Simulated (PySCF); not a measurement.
Calculation: PySCF 2.14.0 with PBE-D3(BJ)/def2-TZVP // B3LYP-D3(BJ)/def2-TZVP. All species are isolated molecules in the gas phase. One relaxed conformer stands for a flexible species; it need not be the lowest. Delta-SCF ions had no search for a lower state. 

Reference species (SMILES): `CCC=O` (C–C–C–O torsion 124°) (neutral, multiplicity 1).

```json
{
 "HOMO": "-5.79 eV",
 "vertical ionisation energy (Delta-SCF)": "9.63 eV",
 "S1 oscillator strength": "0.000",
 "LUMO": "-1.91 eV"
}
```

Changed species: `FC(C=O)F` (O–C–C–F torsion 122°) (X = difluoromethyl; the reference has X = ethyl).

### Question
Predict the effect on the HOMO, vertical ionisation energy (Delta-SCF), S1 oscillator strength and LUMO.

### Answer
the HOMO falls by 0.89 eV, to -6.68 eV; the vertical ionisation energy (Delta-SCF) increases by 0.95 eV, to 10.58 eV; the S1 oscillator strength stays essentially unchanged; the LUMO falls by 1.19 eV, to -3.10 eV.
